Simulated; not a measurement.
Compare A (`C1=CCC=CC1`) with its isomer B (`CC=C=C=CC`).

Program: an electronic-structure code. Geometries: PBE0-D4/def2-TZVP. ΔE: electronic, gas phase. CBS: MP2 limit from def2 TZ/QZ plus the TZ coupled-cluster correction, frozen cores. Functionals use def2-TZVPP. B3LYP here is the variant with VWN-RPA as its local correlation; programs differ in this.

Which isomer does CCSD(T)/CBS put lower? Give the gap. (Estimate.)

The calculation gave: A, by 38.5 kcal/mol.

Give E(B) − E(A) in kcal/mol with B3LYP-D4, r2SCAN-D4, CCSD(T)/def2-TZVPP, PBE0-D4, CCSD/def2-TZVPP, MP2/def2-TZVPP, HF/def2-TZVPP. (Estimate.)

Computed: B3LYP-D4 32.1, r2SCAN-D4 32.7, CCSD(T)/def2-TZVPP 38.1, PBE0-D4 38.0, CCSD/def2-TZVPP 39.7, MP2/def2-TZVPP 39.3, HF/def2-TZVPP 39.1. None reverses the order clearly.

Largest T1 diagnostic: 0.013.

The D4 term adds +2.9 kcal/mol with B3LYP and +1.5 kcal/mol with PBE0; it sums over pairs of atoms, weighted by their polarisabilities, and B3LYP, whose exchange is more repulsive, gets the larger term. From PBE to PBE0 (25 % exact exchange), in def2-TZVPP and without D4, E(B) − E(A) moves by +6.5 kcal/mol.

Wall times of runs on species here: CCSD(T)/def2-TZVPP single point (2 runs), 16 s to 16 min each. They ran on 2 to 4 threads of AMD EPYC 7R13 or Arm Neoverse V1, plus one NVIDIA H100 GPU for one of the runs. Shared hosts and GPUs; development build.
